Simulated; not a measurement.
System: dimethyl(prop-2-enyl)borane, C5H11B, charge 0, multiplicity 1. SMILES: B(C)(CC=C)C
Geometry from a B3LYP-D3(BJ)/def2-TZVP optimisation:
```xyz
17

C      2.3048     0.0343    -0.8497
C      1.4015    -0.6655    -0.1703
C      0.5428    -0.1290     0.9419
B     -0.8727     0.1281     0.2784
C     -1.8282    -1.0750    -0.0385
C     -1.2921     1.6001    -0.0632
H      2.5227     1.0680    -0.6055
H      2.8652    -0.4056    -1.6643
H      1.2164    -1.6964    -0.4591
H      0.4722    -0.8766     1.7390
H      0.9881     0.7797     1.3524
H     -1.4129    -2.0655     0.1549
H     -2.7278    -0.9666     0.5821
H     -2.1902    -1.0399    -1.0708
H     -2.1771     1.6958    -0.6945
H     -0.4675     2.1512    -0.5257
H     -1.4980     2.1259     0.8788
```


Quantity: enthalpy of formation at 298 K (from the atomisation energy, B3LYP-D3(BJ)/def2-TZVP harmonic zero-point and thermal terms from the program, and the atoms' enthalpies of formation in the G2/97 table, which holds older values for B and Si; no spin-orbit terms, and no core term in the frozen-core levels), in kJ/mol. Correlated levels leave the core frozen unless marked. Open shells are spin-unrestricted. Spin-orbit coupling is left out. No relativistic terms. The coupled-cluster limit lacks core correlation, which all-electron functionals hold. CBS(X,Y): correlation extrapolated as X^-3; Hartree-Fock from the larger set.

```tsv
level	program	enthalpy of formation at 298 K (kJ/mol)
HF/STO-3G	unnamed code	253.4
HF/aug-cc-pVDZ	unnamed code	1657.2
BLYP/def2-TZVPD	unnamed code	81.2
BHLYP-D3(BJ)/def2-TZVPD	unnamed code + dftd3	105.7
```

**Question.** What does CCSD(T)/CBS(cc-pVTZ,cc-pVQZ) give?

**Answer.** 2.9 kJ/mol, so BHLYP-D3(BJ)/def2-TZVPD differs from it by 102.8 kJ/mol.
